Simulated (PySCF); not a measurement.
## Structure elucidation problem

An unknown has the formula C3H4F2. Its calculated NMR data are:

1H NMR (400 MHz, computed): δ 1.12 (m, 4H).

13C{1H} NMR (computed): δ 101.2 (C, t, J = 348.0 Hz), 9.7 (CH2, t, J = 9.8 Hz).

- NMR shieldings at HF/pcSseg-2/GIAO
- geometry: PBE0-D3(BJ)/def2-SVP
- couplings computed with B3LYP/pcJ-1
- code: PySCF
- no solvent model, averaged over atoms made equivalent by symmetry, fast rotation or ring inversion, one conformer, no relativistic terms

Referencing at the same level of theory: 1H (σ = 31.68 ppm) and 13C (σ = 191.47 ppm) vs TMS.

Q: Which of these isomers gave the spectra?
A. C/C(F)=C/F
B. C/C(F)=C\F
C. F[C@@H]1C[C@@H]1F
D. F[C@@H]1C[C@H]1F
E. FC1(F)CC1

A: E. 

- Rings plus π bonds: 1 (1 ring in the answer).
- 2 carbon signals for 3 carbons: some carbons are equivalent by symmetry or fast rotation.
- Carbon types of the structure: 1 × C, 2 × CH2, which accounts for all hydrogens.
- δC 101.2, 9.7: three-membered-ring carbon.
- δH 1.12: hydrogen on a three-membered-ring carbon; cyclopropane-type protons are shielded by the ring.

The others: F[C@@H]1C[C@H]1F would give 2 signals for carbon-bound and other non-exchanging H, not 1; F[C@@H]1C[C@@H]1F would give 3 signals for carbon-bound and other non-exchanging H, not 1; C/C(F)=C\F would give 3 carbon signals, not 2; C/C(F)=C/F would give 3 carbon signals, not 2.

Common functionals overestimate the size of one-bond C–F couplings by tens of Hz; these are unscaled. Splittings below 1 Hz are ignored in the labels, and close J values are merged. Couplings among chemically equivalent protons are left out too, so labels in AA′BB′ or AA′XX′ sets are apparent multiplicities. Shifts are as computed, not scaled to solution data. Of 1211 compounds with measured shifts, 218 miss one by over three times the rms of a fit or turn the order of signals round; such compounds aren't used in these exercises.

Wall time of the runs with 9 atoms in the input: HF/pcSseg-2 NMR shielding (5 runs), 7.3 to 11 s each; B3LYP/pcJ-1 indirect spin-spin coupling, 20 s. They ran on one thread (processor not recorded). Each time covers all that its run computed.
